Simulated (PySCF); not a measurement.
# BH5SSi: core binding energies at several levels of theory, part 2 of 3

PySCF 2.14.0. Atoms count from 0.

## 6. X-ray photoelectron lines: PBE, X2C

Job settings and geometry (Å):

```
{"job": {"kind": "xps", "xc": "PBE"}, "charge": 0, "multiplicity": 1}
B      1.804849     0.077803     0.317645
S      0.393976     0.133223     1.400733
Si    -1.198715    -0.138158    -0.050343
H      1.680605    -0.078766    -0.873188
H      2.885537     0.203527     0.835146
H     -1.136187     0.937223    -1.080151
H     -1.069866    -1.473160    -0.700668
H     -2.486206    -0.057275     0.696152
```

With the program's defaults for keys left out, this is: delta-SCF UKS PBE, pcX-2 on the ionised atom, pcseg-1 elsewhere, spin-free X2C.

Log:

```text
ground state, core basis on atom 0 (B), 106 functions
  cycle   1  E = -716.67825467  |g| = 2.26e-01
  cycle   2  E = -716.66495815  |g| = 2.92e-01
  cycle   3  E = -716.69668550  |g| = 4.90e-02
  cycle   4  E = -716.69743592  |g| = 2.33e-02
  cycle   5  E = -716.69761354  |g| = 6.47e-03
  cycle   6  E = -716.69762950  |g| = 1.03e-03
  cycle   7  E = -716.69762911  |g| = 2.21e-04
  E(ground) = -716.69714573 Eh
hole in B 1s of atom 0
  cycle   1  E = -709.08249551  |g| = 1.17e+00
  cycle   2  E = -706.97332393  |g| = 2.09e+00
  cycle   3  E = -709.36669651  |g| = 4.28e-01
  cycle   4  E = -709.36700492  |g| = 4.65e-01
  cycle   5  E = -709.49987621  |g| = 1.51e-01
  cycle   6  E = -709.51689221  |g| = 4.53e-02
  cycle   7  E = -709.51817771  |g| = 1.58e-02
  cycle   8  E = -709.51841891  |g| = 7.51e-03
  cycle   9  E = -709.51852822  |g| = 2.15e-03
  cycle  10  E = -709.51854732  |g| = 7.28e-04
  cycle  11  E = -709.51854721  |g| = 3.94e-04
  E(ion) = -709.51806534 Eh   <S^2> = 0.8803   hole on atom = 1.000   binding energy = 195.353 eV
ground state, core basis on atom 1 (S), 117 functions
  cycle   1  E = -716.83948126  |g| = 3.53e-01
  cycle   2  E = -716.83956025  |g| = 4.09e-02
  cycle   3  E = -716.83951184  |g| = 3.24e-02
  cycle   4  E = -716.83970359  |g| = 8.57e-03
  cycle   5  E = -716.83972574  |g| = 3.74e-03
  cycle   6  E = -716.83973052  |g| = 1.98e-04
  E(ground) = -716.83959527 Eh
hole in S 1s of atom 1
  cycle   1  E = -624.73717678  |g| = 5.17e+00
  cycle   2  E = -624.75423372  |g| = 2.46e+00
  cycle   3  E = -624.77885663  |g| = 1.39e+00
  cycle   4  E = -625.83393685  |g| = 4.31e-01
  cycle   5  E = -625.93832924  |g| = 1.77e-01
  cycle   6  E = -625.95532532  |g| = 4.59e-02
  cycle   7  E = -625.95643939  |g| = 8.18e-03
  cycle   8  E = -625.95647784  |g| = 1.67e-03
  cycle   9  E = -625.95647945  |g| = 3.30e-04
  E(ion) = -625.95634984 Eh   <S^2> = 0.7512   hole on atom = 1.000   binding energy = 2473.059 eV
hole in S 2p of atom 1
  cycle   1  E = -710.19174236  |g| = 1.53e+00
  cycle   2  E = -709.89550626  |g| = 1.46e+00
  cycle   3  E = -710.56175327  |g| = 3.16e-01
  cycle   4  E = -710.61451953  |g| = 1.55e-01
  cycle   5  E = -710.62765422  |g| = 5.64e-02
  cycle   6  E = -710.62955047  |g| = 3.68e-03
  cycle   7  E = -710.62955292  |g| = 2.50e-03
  cycle   8  E = -710.62955586  |g| = 2.43e-04
  E(ion) = -710.62951607 Eh   <S^2> = 0.7518   hole on atom = 1.001   binding energy = 168.985 eV
  2p3/2 = 168.510 eV   2p1/2 = 169.739 eV
ground state, core basis on atom 2 (Si), 117 functions
  cycle   1  E = -716.76948744  |g| = 2.67e-01
  cycle   2  E = -716.76944267  |g| = 4.34e-02
  cycle   3  E = -716.76921119  |g| = 4.29e-02
  cycle   4  E = -716.76967288  |g| = 1.15e-02
  cycle   5  E = -716.76971762  |g| = 2.78e-03
  cycle   6  E = -716.76972133  |g| = 3.18e-04
  E(ground) = -716.76951829 Eh
hole in Si 1s of atom 2
  cycle   1  E = -647.91596254  |g| = 4.42e+00
  cycle   2  E = -647.42212815  |g| = 2.48e+00
  cycle   3  E = -648.16242345  |g| = 1.05e+00
  cycle   4  E = -648.84120694  |g| = 4.79e-01
  cycle   5  E = -648.99696544  |g| = 1.24e-01
  cycle   6  E = -649.00460847  |g| = 5.36e-02
  cycle   7  E = -649.00635111  |g| = 2.23e-02
  cycle   8  E = -649.00671750  |g| = 3.73e-03
  cycle   9  E = -649.00672724  |g| = 9.20e-04
  cycle  10  E = -649.00672738  |g| = 9.96e-05
  E(ion) = -649.00650784 Eh   <S^2> = 0.7516   hole on atom = 1.000   binding energy = 1843.925 eV
hole in Si 2p of atom 2
  cycle   1  E = -712.50196107  |g| = 1.23e+00
  cycle   2  E = -711.97053119  |g| = 1.40e+00
  cycle   3  E = -712.71150997  |g| = 3.92e-01
  cycle   4  E = -712.82030214  |g| = 1.48e-01
  cycle   5  E = -712.83512577  |g| = 4.02e-02
  cycle   6  E = -712.83619432  |g| = 6.91e-03
  cycle   7  E = -712.83622269  |g| = 3.13e-03
  cycle   8  E = -712.83622818  |g| = 1.47e-03
  cycle   9  E = -712.83622943  |g| = 1.17e-04
  E(ion) = -712.83606931 Eh   <S^2> = 0.7525   hole on atom = 1.002   binding energy = 107.035 eV
  2p3/2 = 106.776 eV   2p1/2 = 107.402 eV
```

Wall time 6.3 s (1 thread of Arm Neoverse V2, shared host); peak memory 0.43 GiB.

Binding energies by hole, beside the orbital energy of the ground state; the difference holds orbital relaxation and, for a density functional, its self-interaction error:

| hole | stands for | environment | ΔSCF (eV; 2p as the shell's mean) | −ε (eV) | ⟨S²⟩ |
| --- | --- | --- | --- | --- | --- |
| B1s on B0 | B0 | boron bonded to S, 2 H | 195.35 (doubtful) | 177.9 | 0.880 |
| S1s on S1 | S1 | sulfur bonded to B, Si | 2473.06 | 2403.2 | 0.751 |
| S2p on S1 | S1 | sulfur bonded to B, Si | 168.92 | 155.1 | 0.752 |
| Si1s on Si2 | Si2 | silicon bonded to S, 3 H | 1843.93 | 1784.3 | 0.752 |
| Si2p on Si2 | Si2 | silicon bonded to S, 3 H | 106.98 | 94.8 | 0.753 |

Doubtful: the ion did not converge, its hole moved, or its ⟨S²⟩ is well above 0.75.

With the spin-orbit splitting: S1 2p3/2 168.51, 2p1/2 169.74 eV; Si2 2p3/2 106.78, 2p1/2 107.40 eV. The table gives each 2p level as the mean over the whole 2p shell (two parts 2p3/2, one part 2p1/2), which differs a little from the single hole in the log.

## 7. X-ray photoelectron lines: HF, X2C

Same as in step 6 but for these lines:

```diff
@@ -1,2 +1,2 @@
-{"job": {"kind": "xps", "xc": "PBE"}, "charge": 0, "multiplicity": 1}
+{"job": {"kind": "xps", "xc": "HF"}, "charge": 0, "multiplicity": 1}
 B      1.804849     0.077803     0.317645
```

Method: delta-SCF UKS HF, pcX-2 on the ionised atom, pcseg-1 elsewhere, spin-free X2C.

Log:

```text
ground state, core basis on atom 0 (B), 106 functions
  cycle   1  E = -715.52563081  |g| = 3.19e-01
  cycle   2  E = -715.56890212  |g| = 1.09e-01
  cycle   3  E = -715.57357251  |g| = 3.44e-02
  cycle   4  E = -715.57421383  |g| = 5.81e-03
  cycle   5  E = -715.57423632  |g| = 2.10e-03
  cycle   6  E = -715.57423991  |g| = 6.42e-04
  cycle   7  E = -715.57424040  |g| = 1.79e-04
  E(ground) = -715.57424040 Eh
hole in B 1s of atom 0
  cycle   1  E = -707.93384855  |g| = 1.14e+00
  cycle   2  E = -708.11487803  |g| = 6.82e-01
  cycle   3  E = -708.32798165  |g| = 1.84e-01
  cycle   4  E = -708.34779184  |g| = 2.99e-02
  cycle   5  E = -708.34924010  |g| = 1.94e-02
  cycle   6  E = -708.35078617  |g| = 1.83e-02
  cycle   7  E = -708.35194208  |g| = 2.02e-02
  cycle   8  E = -708.35103923  |g| = 1.81e-02
  cycle   9  E = -708.35201702  |g| = 1.81e-02
  cycle  10  E = -708.34944307  |g| = 1.91e-02
[... 30 cycles left out ...]
  cycle  41  E = -708.34302062  |g| = 6.66e-03
  cycle  42  E = -708.34303348  |g| = 6.64e-03
  cycle  43  E = -708.34343974  |g| = 5.40e-03
  cycle  44  E = -708.34353253  |g| = 5.18e-03
  cycle  45  E = -708.34345614  |g| = 5.02e-03
  cycle  46  E = -708.34343933  |g| = 4.76e-03
  cycle  47  E = -708.34310402  |g| = 6.00e-03
  cycle  48  E = -708.34344297  |g| = 4.87e-03
  cycle  49  E = -708.34322730  |g| = 5.63e-03
  cycle  50  E = -708.34420926  |g| = 4.58e-03
hole again with damping 0.5
  cycle   1  E = -707.93384855  |g| = 1.14e+00
  cycle   2  E = -708.11487803  |g| = 6.82e-01
  cycle   3  E = -708.34486455  |g| = 7.07e-02
  cycle   4  E = -708.34701599  |g| = 4.10e-02
  cycle   5  E = -708.34800156  |g| = 2.87e-02
  cycle   6  E = -708.34939488  |g| = 1.98e-02
  cycle   7  E = -708.35097994  |g| = 2.08e-02
  cycle   8  E = -708.35192013  |g| = 2.34e-02
  cycle   9  E = -708.35100362  |g| = 2.00e-02
  cycle  10  E = -708.35136985  |g| = 1.89e-02
[... 60 cycles left out ...]
  cycle  71  E = -708.34295271  |g| = 7.57e-03
  cycle  72  E = -708.34449777  |g| = 8.51e-03
  cycle  73  E = -708.34216394  |g| = 1.09e-02
  cycle  74  E = -708.34239214  |g| = 9.55e-03
  cycle  75  E = -708.34271854  |g| = 7.92e-03
  cycle  76  E = -708.34102159  |g| = 1.53e-02
  cycle  77  E = -708.33979824  |g| = 2.02e-02
  cycle  78  E = -708.34230011  |g| = 1.04e-02
  cycle  79  E = -708.34161835  |g| = 1.33e-02
  cycle  80  E = -708.34180529  |g| = 1.17e-02
hole again, all orbitals by overlap
  cycle   1  E = -707.93384855  |g| = 1.14e+00
  cycle   2  E = -708.11487803  |g| = 6.82e-01
  cycle   3  E = -708.34486455  |g| = 7.07e-02
  cycle   4  E = -708.34701599  |g| = 4.10e-02
  cycle   5  E = -708.34800156  |g| = 2.87e-02
  cycle   6  E = -708.34939488  |g| = 1.98e-02
  cycle   7  E = -708.35097994  |g| = 2.08e-02
  cycle   8  E = -708.35192013  |g| = 2.34e-02
  cycle   9  E = -708.35100362  |g| = 2.00e-02
  cycle  10  E = -708.35136985  |g| = 1.89e-02
[... 60 cycles left out ...]
  cycle  71  E = -708.34295271  |g| = 7.57e-03
  cycle  72  E = -708.34449777  |g| = 8.51e-03
  cycle  73  E = -708.34216394  |g| = 1.09e-02
  cycle  74  E = -708.34239214  |g| = 9.55e-03
  cycle  75  E = -708.34271854  |g| = 7.92e-03
  cycle  76  E = -708.34102159  |g| = 1.53e-02
  cycle  77  E = -708.33979824  |g| = 2.02e-02
  cycle  78  E = -708.34230011  |g| = 1.04e-02
  cycle  79  E = -708.34161835  |g| = 1.33e-02
  cycle  80  E = -708.34180529  |g| = 1.17e-02
  E(ion) = -708.34180529 Eh   <S^2> = 1.2359   hole on atom = 1.000   binding energy = 196.805 eV
ground state, core basis on atom 1 (S), 117 functions
  cycle   1  E = -715.71635530  |g| = 9.78e-02
  cycle   2  E = -715.71654354  |g| = 7.96e-03
  cycle   3  E = -715.71655302  |g| = 2.18e-03
  cycle   4  E = -715.71655441  |g| = 7.07e-04
  cycle   5  E = -715.71655477  |g| = 2.44e-04
  E(ground) = -715.71655477 Eh
hole in S 1s of atom 1
  cycle   1  E = -623.47834393  |g| = 5.05e+00
  cycle   2  E = -624.51966701  |g| = 1.14e+00
  cycle   3  E = -624.65865586  |g| = 1.23e-01
  cycle   4  E = -624.66268363  |g| = 2.04e-02
  cycle   5  E = -624.66286218  |g| = 4.11e-03
  cycle   6  E = -624.66288290  |g| = 1.80e-03
  cycle   7  E = -624.66288792  |g| = 7.68e-04
  cycle   8  E = -624.66288921  |g| = 2.55e-04
  E(ion) = -624.66288921 Eh   <S^2> = 0.7536   hole on atom = 1.000   binding energy = 2477.696 eV
hole in S 2p of atom 1
  cycle   1  E = -709.08184727  |g| = 1.49e+00
  cycle   2  E = -709.44957982  |g| = 5.44e-01
  cycle   3  E = -709.50821092  |g| = 2.75e-02
  cycle   4  E = -709.50881014  |g| = 1.09e-02
  cycle   5  E = -709.50893370  |g| = 5.17e-03
  cycle   6  E = -709.50898105  |g| = 2.32e-03
  cycle   7  E = -709.50899318  |g| = 8.17e-04
  cycle   8  E = -709.50899482  |g| = 2.52e-04
  E(ion) = -709.50899482 Eh   <S^2> = 0.7606   hole on atom = 1.001   binding energy = 168.916 eV
  2p3/2 = 168.510 eV   2p1/2 = 169.694 eV
ground state, core basis on atom 2 (Si), 117 functions
  cycle   1  E = -715.64777299  |g| = 7.25e-02
  cycle   2  E = -715.64796139  |g| = 7.28e-03
  cycle   3  E = -715.64797391  |g| = 2.06e-03
  cycle   4  E = -715.64797566  |g| = 6.99e-04
  cycle   5  E = -715.64797602  |g| = 1.50e-04
  E(ground) = -715.64797602 Eh
hole in Si 1s of atom 2
  cycle   1  E = -646.67335297  |g| = 4.32e+00
  cycle   2  E = -647.60865513  |g| = 1.03e+00
  cycle   3  E = -647.72360674  |g| = 1.04e-01
  cycle   4  E = -647.72797908  |g| = 2.63e-02
  cycle   5  E = -647.72842545  |g| = 5.95e-03
  cycle   6  E = -647.72849334  |g| = 2.79e-03
  cycle   7  E = -647.72851575  |g| = 1.41e-03
  cycle   8  E = -647.72852260  |g| = 7.34e-04
  cycle   9  E = -647.72852468  |g| = 2.98e-04
  E(ion) = -647.72852468 Eh   <S^2> = 0.7558   hole on atom = 1.000   binding energy = 1848.182 eV
hole in Si 2p of atom 2
  cycle   1  E = -711.38667288  |g| = 1.20e+00
  cycle   2  E = -711.66904193  |g| = 4.18e-01
  cycle   3  E = -711.70885258  |g| = 3.93e-02
  cycle   4  E = -711.70996287  |g| = 1.59e-02
  cycle   5  E = -711.71024842  |g| = 7.27e-03
  cycle   6  E = -711.71040239  |g| = 3.79e-03
  cycle   7  E = -711.71045791  |g| = 1.78e-03
  cycle   8  E = -711.71047116  |g| = 7.27e-04
  cycle   9  E = -711.71047310  |g| = 2.38e-04
  E(ion) = -711.71047310 Eh   <S^2> = 0.7688   hole on atom = 1.002   binding energy = 107.145 eV
  2p3/2 = 106.936 eV   2p1/2 = 107.530 eV
```

Wall time 17 s (1 thread of Arm Neoverse V2, shared host); peak memory 0.43 GiB.

**What went wrong.** The run did not converge. Numbers from the part that failed are no properties of the molecule.

## 8. Core-electron binding energies: SCAN, X2C

Same as in step 7 but for these lines:

```diff
@@ -1,2 +1,2 @@
-{"job": {"kind": "xps", "xc": "HF"}, "charge": 0, "multiplicity": 1}
+{"job": {"kind": "xps", "basis": "pcX-1"}, "charge": 0, "multiplicity": 1}
 B      1.804849     0.077803     0.317645
```

With the program's defaults for keys left out, this is: delta-SCF UKS SCAN, pcX-1 on the ionised atom, pcseg-1 elsewhere, spin-free X2C.

Log:

```text
ground state, core basis on atom 0 (B), 85 functions
  cycle   1  E = -717.04171392  |g| = 2.03e-01
  cycle   2  E = -717.03618733  |g| = 2.40e-01
  cycle   3  E = -717.05650264  |g| = 2.99e-02
  cycle   4  E = -717.05681483  |g| = 1.01e-02
  cycle   5  E = -717.05684022  |g| = 5.88e-03
  cycle   6  E = -717.05685248  |g| = 7.41e-04
  cycle   7  E = -717.05685251  |g| = 2.40e-04
  E(ground) = -717.10217158 Eh
hole in B 1s of atom 0
  cycle   1  E = -709.42189354  |g| = 1.15e+00
  cycle   2  E = -707.75583981  |g| = 1.87e+00
  cycle   3  E = -709.68260008  |g| = 4.41e-01
  cycle   4  E = -709.70449300  |g| = 4.44e-01
  cycle   5  E = -709.83431829  |g| = 1.09e-01
  cycle   6  E = -709.84324317  |g| = 3.89e-02
  cycle   7  E = -709.84458590  |g| = 1.82e-02
  cycle   8  E = -709.84513668  |g| = 1.53e-02
  cycle   9  E = -709.84555631  |g| = 1.10e-02
  cycle  10  E = -709.84580818  |g| = 4.55e-03
  cycle  11  E = -709.84583727  |g| = 1.05e-03
  cycle  12  E = -709.84583834  |g| = 2.81e-04
  E(ion) = -709.89318410 Eh   <S^2> = 1.0026   hole on atom = 1.000   binding energy = 196.167 eV
ground state, core basis on atom 1 (S), 97 functions
  cycle   1  E = -717.20372423  |g| = 2.60e-01
  cycle   2  E = -717.20353675  |g| = 4.05e-02
  cycle   3  E = -717.20270944  |g| = 6.61e-02
  cycle   4  E = -717.20406542  |g| = 5.10e-03
  cycle   5  E = -717.20407202  |g| = 3.39e-03
  cycle   6  E = -717.20407648  |g| = 1.73e-04
  E(ground) = -717.23297405 Eh
hole in S 1s of atom 1
  cycle   1  E = -624.95878744  |g| = 5.08e+00
  cycle   2  E = -625.36417567  |g| = 2.11e+00
  cycle   3  E = -625.68209225  |g| = 9.56e-01
  cycle   4  E = -626.12076614  |g| = 3.20e-01
  cycle   5  E = -626.17577809  |g| = 7.82e-02
  cycle   6  E = -626.17904210  |g| = 2.63e-02
  cycle   7  E = -626.17939176  |g| = 4.75e-03
  cycle   8  E = -626.17940379  |g| = 2.54e-03
  cycle   9  E = -626.17940578  |g| = 1.89e-04
  E(ion) = -626.20005907 Eh   <S^2> = 0.7512   hole on atom = 1.000   binding energy = 2477.132 eV
hole in S 2p of atom 1
  cycle   1  E = -710.50877814  |g| = 1.51e+00
  cycle   2  E = -710.48199625  |g| = 1.21e+00
  cycle   3  E = -710.91744923  |g| = 2.49e-01
  cycle   4  E = -710.94800451  |g| = 9.35e-02
  cycle   5  E = -710.95290670  |g| = 3.17e-02
  cycle   6  E = -710.95350872  |g| = 8.18e-03
  cycle   7  E = -710.95354872  |g| = 1.82e-03
  cycle   8  E = -710.95355098  |g| = 8.73e-04
  cycle   9  E = -710.95355130  |g| = 1.12e-04
  E(ion) = -710.98929211 Eh   <S^2> = 0.7542   hole on atom = 1.001   binding energy = 169.899 eV
  2p3/2 = 169.400 eV   2p1/2 = 170.622 eV
ground state, core basis on atom 2 (Si), 97 functions
  cycle   1  E = -717.15431844  |g| = 1.84e-01
  cycle   2  E = -717.15346527  |g| = 6.89e-02
  cycle   3  E = -717.15258432  |g| = 8.19e-02
  cycle   4  E = -717.15488039  |g| = 8.76e-03
  cycle   5  E = -717.15489894  |g| = 3.06e-03
  cycle   6  E = -717.15490061  |g| = 2.78e-04
  E(ground) = -717.15662895 Eh
hole in Si 1s of atom 2
  cycle   1  E = -648.19681693  |g| = 4.35e+00
  cycle   2  E = -648.18524670  |g| = 2.14e+00
  cycle   3  E = -648.75941873  |g| = 8.24e-01
  cycle   4  E = -649.17378695  |g| = 3.32e-01
  cycle   5  E = -649.25263877  |g| = 7.35e-02
  cycle   6  E = -649.25589149  |g| = 2.89e-02
  cycle   7  E = -649.25641605  |g| = 1.16e-02
  cycle   8  E = -649.25649764  |g| = 3.84e-03
  cycle   9  E = -649.25650777  |g| = 1.04e-03
  cycle  10  E = -649.25650880  |g| = 2.12e-04
  E(ion) = -649.26795886 Eh   <S^2> = 0.7527   hole on atom = 1.000   binding energy = 1847.345 eV
hole in Si 2p of atom 2
  cycle   1  E = -712.85268336  |g| = 1.23e+00
  cycle   2  E = -712.60281651  |g| = 1.15e+00
  cycle   3  E = -713.09509782  |g| = 3.23e-01
  cycle   4  E = -713.16946621  |g| = 1.03e-01
  cycle   5  E = -713.17685928  |g| = 2.65e-02
  cycle   6  E = -713.17732725  |g| = 8.53e-03
  cycle   7  E = -713.17736533  |g| = 3.80e-03
  cycle   8  E = -713.17737494  |g| = 9.39e-04
  cycle   9  E = -713.17737559  |g| = 2.14e-04
  E(ion) = -713.19170313 Eh   <S^2> = 0.7529   hole on atom = 1.002   binding energy = 107.891 eV
  2p3/2 = 107.639 eV   2p1/2 = 108.261 eV
```

It took 7.7 s on 1 thread of Arm Neoverse V2, shared host; peak memory 0.43 GiB.

Binding energies by hole, beside the orbital energy of the ground state; the difference holds orbital relaxation and, for a density functional, its self-interaction error:

| hole | stands for | environment | ΔSCF (eV; 2p as the shell's mean) | −ε (eV) | ⟨S²⟩ |
| --- | --- | --- | --- | --- | --- |
| B1s on B0 | B0 | boron bonded to S, 2 H | 196.17 (doubtful) | 180.8 | 1.003 |
| S1s on S1 | S1 | sulfur bonded to B, Si | 2477.13 | 2415.1 | 0.751 |
| S2p on S1 | S1 | sulfur bonded to B, Si | 169.81 | 158.3 | 0.754 |
| Si1s on Si2 | Si2 | silicon bonded to S, 3 H | 1847.34 | 1794.2 | 0.753 |
| Si2p on Si2 | Si2 | silicon bonded to S, 3 H | 107.85 | 97.1 | 0.753 |

Doubtful: the ion did not converge, its hole moved, or its ⟨S²⟩ is well above 0.75.

With the spin-orbit splitting: S1 2p3/2 169.40, 2p1/2 170.62 eV; Si2 2p3/2 107.64, 2p1/2 108.26 eV. The table gives each 2p level as the mean over the whole 2p shell (two parts 2p3/2, one part 2p1/2), which differs a little from the single hole in the log.

(Part 2 of 3 ends here.)
